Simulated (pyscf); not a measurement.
PySCF, gas phase, ωB97X-D3(BJ)/def2-SVP geometries.

**Question.** Estimate by transition-state theory the rate constant of HO–Ga=PH (SMILES [OH][Ga]=[PH]) + H₂ (SMILES [H][H]) → HP=GaH (SMILES [PH]=[GaH]) + H₂O (SMILES O) (singlet surface; Ga–O, H–H broken, Ga–H, H–O formed) at 900 K, with ωB97M-D3(BJ)/def2-TZVP energies (ideal gas, 1 atm, RRHO with modes under 100 cm⁻¹ raised to 100, one conformer, R ln 2 for chiral ones without a mode under 150 cm⁻¹; no tunnelling).

**Answer.** The electronic barrier is 27.1 kcal/mol and the thermal terms add +27.3, so ΔG‡ = 54.4 kcal/mol. With k_BT/h = 1.88e+13 s⁻¹ and RT = 1.788 kcal/mol, and a volume of 1.23e-19 cm³ per molecule at 1 atm, k = 1.4e-19 cm³ molecule⁻¹ s⁻¹. Wigner's tunnelling factor for 1408i cm⁻¹ would be 1.21. A shift of 1 kcal/mol in the barrier changes k by a factor 1.7. On the product side the descent ends in an adduct with a Ga–O contact, 15.4 kcal/mol under the separated species and 33.8 kcal/mol under the saddle at ωB97X-D3(BJ)/def2-TZVP. What is counted as broken (Ga–O) persists as a longer contact in the product adduct; parting that adduct is a step of its own. At the saddle there is also a short Ga–H contact that neither side keeps. HP=GaH lies 17.6 kcal/mol over its isomer H₂P–Ga [singlet] (electronic energy, ωB97M-D3(BJ)/def2-TZVP). This is the saddle that the search found; another between the same sides may lie lower. Elements up to Kr have no core potential and no relativistic terms here.
